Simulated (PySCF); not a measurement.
# triplet BSiH5: levels of theory compared

Aim: a comparison of 3 runs (NEVPT2(4,4)/STO-6G, ROCCSD(T)/STO-6G, FCI/STO-6G) of triplet BSiH5. The job is set up through a Python script.

The calculation is run with PySCF 2.14.0.

2 further runs of the same task are left out: 2 set aside as unsound or not needed.

### Step 1. The system as given

The species is BSiH5 (7 atoms), meant as a triplet with charge 0. SMILES of the parent species: `[H]B([H])[SiH3]`. The shape is that of a GFN2-xTB optimisation. That shape belongs to the parent species and isn't relaxed for this state.

Bond lengths: B1–Si4 1.956 Å, B1–H2 1.170 Å, B1–H3 1.170 Å, Si4–H5 1.472 Å, Si4–H6 1.472 Å, Si4–H7 1.474 Å. Angles: B1–Si4–H5 115.1°, B1–Si4–H6 115.2°, B1–Si4–H7 111.4°, H2–B1–Si4 121.7°, H3–B1–Si4 121.7°, H5–Si4–H6 104.4°, H5–Si4–H7 104.9°, H6–Si4–H7 104.9°, H2–B1–H3 116.6°.

### Step 2. A single-point energy at NEVPT2(4,4)/STO-6G (run 1)

Contents of input.py:

```python
import numpy
from pyscf import gto, scf, mp, mcscf, mrpt

mol = gto.M(
    atom='''
B      1.125407     1.962594     0.011263
H      3.335631     2.035103     0.051778
H      0.074115     3.906026    -0.090707
Si    -0.713712    -1.243383     0.034771
H     -3.238518    -1.144626     1.196178
H      0.567919    -3.333817     1.347507
H     -1.150824    -2.181897    -2.550790
''',
    max_memory=1860,
    charge=0,
    verbose=4,
    unit='bohr',
    spin=2,
    basis='sto-6g',
)

hf = mol.ROHF()
hf.conv_tol = 1e-10
hf.kernel()
if not hf.converged:
    hf = hf.newton().run(hf.mo_coeff, hf.mo_occ)

pt = mp.MP2(scf.addons.convert_to_uhf(hf)).run()
noons, natorbs = mcscf.addons.make_natural_orbitals(pt)
print('natural occupations', numpy.round(noons[:40], 4))
cas = mcscf.CASSCF(hf, 4, 4)
cas.fix_spin_(ss=2.0)
cas.natorb = True
cas.kernel(natorbs)
e_pt2 = mrpt.NEVPT(cas).kernel()
e_tot = cas.e_tot + e_pt2
print('E = %.10f Eh' % e_tot)
```

Run with:

```console
OMP_NUM_THREADS=1 python input.py
```

The log of the run:

```text
PySCF version 2.14.0

[... 59 lines left out ...]
converged SCF energy = -315.215446469694
[... 55 lines left out ...]
1-step CASSCF converged in   4 macro ( 43 JK  10 micro) steps
[... 15 lines left out ...]
CASSCF energy = -315.221438342153
[... 27 lines left out ...]
Nevpt2 Energy = -0.070795963673235
E = -315.2922343058 Eh
```

It took 1.2 s on 1 thread of Arm Neoverse V1, shared host; peak memory 0.12 GiB.

### Step 3. The energy at ROCCSD(T)/STO-6G (run 2)

Contents of job.py:

```python
from pyscf import gto, scf, cc

system = gto.M(
    atom='''
B    0.595540   1.038560   0.005960
H    1.765140   1.076930   0.027400
H    0.039220   2.066980  -0.048000
Si  -0.377680  -0.657970   0.018400
H   -1.713750  -0.605710   0.632990
H    0.300530  -1.764180   0.713070
H   -0.608990  -1.154610  -1.349820
''',
    max_memory=1860,
    spin=2,
    verbose=3,
    basis='sto-6g',
    charge=0,
)

myscf = scf.ROHF(system)
myscf.conv_tol = 1e-10
myscf.kernel()
if not myscf.converged:
    myscf = myscf.newton().run(myscf.mo_coeff, myscf.mo_occ)

mycc = cc.CCSD(myscf, frozen=6)
mycc.kernel()
e_t = mycc.ccsd_t()
e_tot = mycc.e_tot + e_t
print('E = %.10f Eh' % e_tot)
```

Run with:

```console
OMP_NUM_THREADS=1 python job.py
```

The log of the run:

```text
converged SCF energy = -315.215446486016

WARN: RCCSD method does not support ROHF method. ROHF object is converted to UHF object and UCCSD method is called.

E(UCCSD) = -315.3194058634856  E_corr = -0.103959377469302
UCCSD(T) correction = -0.000876303358491261
E = -315.3202821668 Eh
```

Run time: 1.1 s. Hardware: 1 thread of Arm Neoverse V1, shared host; peak memory 0.12 GiB.

### Step 4. The energy at FCI/STO-6G (run 3)

Contents of calc.py:

```python
from pyscf import gto, mcscf

mol = gto.M(
    atom='''
B      0.595540     1.038560     0.005960
H      1.765140     1.076930     0.027400
H      0.039220     2.066980    -0.048000
Si    -0.377680    -0.657970     0.018400
H     -1.713750    -0.605710     0.632990
H      0.300530    -1.764180     0.713070
H     -0.608990    -1.154610    -1.349820
''',
    spin=2,
    basis='sto-6g',
    verbose=3,
    max_memory=1860,
)

mf = mol.ROHF()
mf.conv_tol = 1e-10
mf.kernel()
if not mf.converged:
    mf = mf.newton().run(mf.mo_coeff, mf.mo_occ)

cas = mcscf.CASCI(mf, mf.mo_coeff.shape[-1] - 6, (mol.nelec[0] - 6, mol.nelec[1] - 6))  # full CI above the frozen core
cas.fix_spin_(ss=2.0)
cas.kernel()
e_final = cas.e_tot
print('E = %.10f Eh' % e_final)
```

Run with:

```console
OMP_NUM_THREADS=1 python calc.py
```

The log of the run:

```text
converged SCF energy = -315.215446486016
CASCI E = -315.320729607097  E(CI) = -24.3714568928515  S^2 = 2.0000000
E = -315.3207296071 Eh
```

It took 57 s on 1 thread of Arm Neoverse V1, shared host; peak memory 0.6 GiB.

### Step 5. The series

```tsv
run	level	active selection	frozen core orbitals	energy (Eh)	dipole moment (D) of the reference	wall time
1	NEVPT2(4,4)/STO-6G	mp2 natural orbitals	–	-315.292234	2.58	1.2 s
2	ROCCSD(T)/STO-6G	–	6	-315.320282	2.58	1.1 s
3	FCI/STO-6G	–	6	-315.320730	2.58	57 s
```

### Step 6. Outcome

| quantity | value |
| --- | --- |
| run 3: total energy | -315.32073 Eh |
| run 3: dipole moment (Hartree–Fock density) | 2.58 D |
| run 3: correlation energy (6 core orbitals frozen) | -105.3 mEh |

In words: Against full CI in this basis: ROCCSD(T) +0.4 mEh. In runs 1, 2, 3 the basis is minimal, so the values are rough. All runs together took 59 s, the longest 57 s.
